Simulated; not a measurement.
## Smallest direct gap on the k points sampled of zinc-blende ZnTe at several levels of theory

No measured value is used here.

| level (code) | value (eV) | cell (Å³/atom) |
|---|---|---|
| PBE | 1.28 | 28.22 |
| PBE-D4 | 1.29 | 28.18 |
| r²SCAN | 1.85 | 28.22 |
| dielectric-dependent PBE hybrid | 1.98 | 28.22 |
| Hartree–Fock | … | 28.22 |

Problem. Complete the blanks.

Solution. 
- Hartree–Fock, value (eV): 8.48

At these levels the smallest gap is indirect and lower: Hartree–Fock 8.21 eV. Computed values are for a static lattice. Levels without +SOC have no spin–orbit coupling; where heavier elements are present it shifts gaps, mostly down, and can invert bands.  Values are at the measured cell; PBE-D4 at the level's own equilibrium cell. Cutoffs and k meshes differ between the levels. The program's density-functional and Hartree–Fock values are scalar-relativistic unless marked +SOC, with PAW data made under PBE.
